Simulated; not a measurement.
The input, for the program:

```yaml
crystal:
  periodic: [false, false, false]
  atoms:
    - {symbol: As, position_ang: [0.065559, 0.050027, 1.961843]}
    - {symbol: As, position_ang: [-0.041474, -0.062009, -1.991121]}
    - {symbol: H, position_ang: [-1.274914, 0.757720, 2.115448]}
    - {symbol: H, position_ang: [-0.558325, -1.329770, 2.114875]}
    - {symbol: H, position_ang: [0.042987, 1.462744, -2.054024]}
basis:
  gaussian: {orbitals: STO-3G}
magnetization: {spin_polarized: false, initial_magnetization: 1}
correlation: {active_space: {ras: {orbitals: [6, 1, 4], electrons: 13, max_holes: 4, max_particles: 4}, fixed_orbitals: true}}
```

```sh
$ dft run in.yaml --threads 1 --pin off --events-out ev --progress --plain --max-ram 2393MiB
```

Log:

```
386 factors; integrals over basis functions are off by at most 1.2e-5 eV
mean field evaluation 1: about -120276.9140 eV, gradient 6.1e0 eV
mean field evaluation 2: about -120276.9152 eV, gradient 6.2e0 eV
mean field evaluation 4: about -120277.1043 eV, gradient 1.5e0 eV
mean field evaluation 8: about -120277.1236 eV, gradient 3.2e-3 eV
mean field evaluation 16: about -120277.1232 eV, gradient 1.0e-1 eV
mean field evaluation 32: about -120278.4234 eV, gradient 5.2e-6 eV
mean field evaluation 64: about -120278.4237 eV, gradient 6.1e-2 eV
mean field -120278.42336960 eV, -4420.1505311894 hartree, gradient 6.6e-8 eV, S^2 0.750000; 11 other end points of the search recorded, 0 dependent functions left out
reference -120278.42336960 eV, -4420.1505311894 hartree; 35, 34 occupied and 4, 5 virtual orbitals, 386 factors
state -120282.51632039 eV, -4420.3009443566 hartree
Total energy: -120282.51632039 eV, -4420.3009443566 hartree
```

Natural occupations: 1.9957 1.9941 1.9722 1.9668 1.9663 1.1847 1.0000 0.8157 0.0374 0.0370 0.0302.

Ran on 1 thread of Arm Neoverse V1, shared host: 3 s wall, 0.32 GiB peak host memory.
